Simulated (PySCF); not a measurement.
# One molecule, many functionals

Compound: C4H4O2.
Atom-mapped SMILES: `[CH2:1]=[C:2]1[CH2:3][C:4](=[O:5])[O:6]1` (hydrogens: H7, H8 on C1; H9, H10 on C3)

Linear-response calculations in the def2-SVPD basis (PySCF; singlets by full response, triplets Tamm–Dancoff, core orbitals frozen in the response; HF means time-dependent Hartree–Fock). 'Strongest' is the level of largest summed f among the singlets computed (10 roots, of which the last may lack a degenerate partner); it can jump between rows when another state enters that window. S1 is the lowest singlet of each run and needn't be the same state throughout; f(S1) is that of one state. Geometry: PBE0-D3(BJ)/def2-SVP; no solvent, vibrations or thermal averaging.

```csv
functional,kind,S1 (eV),f(S1),strongest (eV),T1 (eV),HOMO (eV),gap (eV),"ionisation energy, ΔSCF (eV)"
LDA,LDA,5.28,0.037,6.80,4.64,-6.68,4.90,10.00
PBE,GGA,5.31,0.033,6.79,4.46,-6.48,4.96,9.71
PBE0,"global hybrid, 25% exact exchange",5.97,0.001,7.19,4.38,-7.66,7.29,9.82
BHandHLYP,"global hybrid, 50% exact exchange",6.15,0.001,7.40,4.31,-8.72,9.53,9.78
CAM-B3LYP,range-separated hybrid,5.97,0.001,7.22,4.39,-9.00,9.83,9.94
wB97X-D,range-separated hybrid,6.00,0.001,7.27,4.53,-9.51,11.03,9.88
LC-wPBE,range-separated hybrid,5.97,0.001,7.39,4.26,-10.36,12.46,9.98
HF,Hartree–Fock,6.59,0.001,7.56,3.85,-10.30,12.59,not settled
```

Q: What does B3LYP (global hybrid, 20% exact exchange) give?

A: S1 (eV) 5.91, f(S1) 0.001, strongest (eV) 7.05, T1 (eV) 4.44, HOMO (eV) -7.44, gap (eV) 6.78, ionisation energy, ΔSCF (eV) 9.85. S1 runs from 5.28 eV (LDA) to 6.59 eV (HF), a spread of 1.31 eV, while the orbital gap spreads over 7.7 eV. Along PBE (0%), B3LYP (20%), PBE0 (25%), BHandHLYP (50%), HF (100%) S1 rises with the share of exact exchange. −ε(HOMO) comes closest to its own ΔSCF ionisation energy with wB97X-D (-0.37 eV) and misses most with LDA (-3.32 eV). 'Not settled' means that the ion's SCF failed to converge or may have ended in another state than the lowest.

Timing: 9 timed runs behind this (inputs of 10 atoms) took 11 to 80 s of wall time each (median 50 s), on one thread of Arm Neoverse V1. Among them: TDDFT HF/def2-SVPD, 11 s; TDDFT wB97X-D/def2-SVPD, 45 s; TDDFT CAM-B3LYP/def2-SVPD, 48 s; TDDFT LDA/def2-SVPD, 51 s; TDDFT PBE0/def2-SVPD, 66 s; TDDFT PBE/def2-SVPD, 80 s. This isn't a like-for-like benchmark. The hosts were shared, so the times are rough.
